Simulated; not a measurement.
A first try at the interaction energy of a dimer with the counterpoise correction of CH₂OS, SMILES OC=S, using the program's Python interface.

`run_dimer.py`:
```python
# -*- coding: utf-8 -*-
"""Binding of a CH2OS dimer at a trial geometry."""

import dft

FIRST = [
    ("O", (-0.9092, -0.2918, 0.1284)),
    ("C", (0.3512, 0.0322, 0.0643)),
    ("S", (1.2982, -0.6127, 1.2155)),
    ("H", (-1.3645, 0.1922, -0.6125)),
    ("H", (0.6242, 0.68, -0.7957)),
]
SECOND = [
    ("O", (0.8288, 3.7479, -3.9995)),
    ("C", (0.4321, 3.8483, -2.7624)),
    ("S", (1.3318, 3.0478, -1.6726)),
    ("H", (0.1755, 4.2592, -4.5492)),
    ("H", (-0.452, 4.5024, -2.6067)),
]

def energy(atoms, ghosts=()):
    molecule = dft.Crystal.molecule()
    for symbol, xyz in atoms:
        molecule = molecule.atom(symbol, xyz)
    calc = (
        molecule.calculation()
        .basis(gaussian="def2-SVP")
        .functional("b3lyp")
    )
    deck = calc.input()
    if ghosts:
        deck = deck.set(dft.key.basis.gaussian.ghost_atoms, [{"symbol": s, "position_ang": list(xyz)} for s, xyz in ghosts])
    return dft.Session.from_dict(deck).plan().execute().report()["free_energy_ev"]


def main():
    # monomers in their own basis and in the basis of the dimer
    both = energy(FIRST + SECOND)
    alone = energy(FIRST) + energy(SECOND)
    ghosted = energy(FIRST, SECOND) + energy(SECOND, FIRST)
    print(f"dimer {both:.6f} eV")
    print(f"interaction, uncorrected   {96.485332 * (both - alone):8.3f} kJ/mol")
    print(f"interaction, counterpoise  {96.485332 * (both - ghosted):8.3f} kJ/mol")
    print(f"basis-set superposition    {96.485332 * (alone - ghosted):8.3f} kJ/mol")


if __name__ == "__main__":
    main()
```

Output of `python run_dimer.py`:
```text
Traceback (most recent call last):
  File "run_dimer.py", line 48, in <module>
    main()
    ~~~~^^
  File "run_dimer.py", line 38, in main
    both = energy(FIRST + SECOND)
  File "run_dimer.py", line 33, in energy
    return dft.Session.from_dict(deck).plan().execute().report()["free_energy_ev"]
           ~~~~~~~~~~~~~~~~~~~~~~~~~~~~~~~~~~~~~~~~~~~~~~~~~~~~~~^^
TypeError: 'dict' object is not callable
```

Why does it end like this?

The fault: report is a dict, not a method. The correction:

```diff
--- before
+++ after
@@ -32,3 +32,3 @@
         deck = deck.set(dft.key.basis.gaussian.ghost_atoms, [{"symbol": s, "position_ang": list(xyz)} for s, xyz in ghosts])
-    return dft.Session.from_dict(deck).plan().execute().report()["free_energy_ev"]
+    return dft.Session.from_dict(deck).plan().execute().report["free_energy_ev"]
```

The mended script runs so:

```console
$ python run_dimer.py
dimer -27891.678037 eV
interaction, uncorrected     -3.480 kJ/mol
interaction, counterpoise    -0.697 kJ/mol
basis-set superposition       2.783 kJ/mol
```

Total energies depend on the basis set; only differences at equal settings carry meaning. The dimer is a generated trial pose of unrelaxed monomers, not a minimum, so the figure is no binding energy, and the basis set is small. b3lyp holds the VWN-RPA fit, as in Gaussian; the form of ORCA and Turbomole is b3lyp5. This level lacks the dispersion part of the attraction (electrostatics and induction are there), which can decide the sign where the interaction is weak. Timing: 5.9 s on 1 thread of Intel(R) Xeon(R) 6975P-C (Granite Rapids), with other jobs on the host, peak memory 0.28 GiB.

(A comment or docstring line of the script was reworded after the run, the code is as it ran; lines on the test bed's own set-up are left out of the output.)
